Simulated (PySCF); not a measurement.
Isomers of C2H2N2, one conformer each; single-point electronic energies without zero-point terms and without any empirical dispersion term.

Level: wB97X-D/pcSseg-2 in PySCF, non-relativistic, each on one gas-phase PBE0-D3(BJ)/def2-TZVP geometry that isn't relaxed in the solvent. The solvent is an IEF-PCM continuum (Bondi radii, 1.10 Å for H, scaled by 1.2). The model holds no explicit solvent molecules, cavitation or dispersion.

```csv
isomer,"relative energy, gas (kJ/mol)",dipole (D)
C-cyanomethanimine (`[H]/N=C\C#N`),0.0,1.42
C-cyanomethanimine (`[H]/N=C/C#N`),2.1,4.29
N-cyanomethanimine (`C=NC#N`),23.4,4.64
```

Question: How do the relative energies look in chloroform (ε = 4.711)?

Answer: 
```csv
isomer,"relative energy, solvent (kJ/mol)",E(solvent) − E(gas) (kJ/mol),dipole in solvent (D)
C-cyanomethanimine (`[H]/N=C\C#N`),1.2,-21.4,1.73
C-cyanomethanimine (`[H]/N=C/C#N`),0.0,-24.6,5.16
N-cyanomethanimine (`C=NC#N`),21.5,-24.4,5.79
```

C-cyanomethanimine (`[H]/N=C/C#N`) becomes the lowest. C-cyanomethanimine (`[H]/N=C/C#N`) gains most from the continuum, while N-cyanomethanimine (`C=NC#N`) has the largest gas-phase dipole. The gains span 3.2 kJ/mol, the gas-phase energies 23.4 kJ/mol.

Run times: 6 timed runs behind this (wB97X-D/pcSseg-2 NMR shielding; inputs of 6 atoms) took 8.8 to 19 s of wall time each (median 15 s), on one thread of Arm Neoverse N1 or Arm Neoverse V1. The hosts were shared with other jobs.
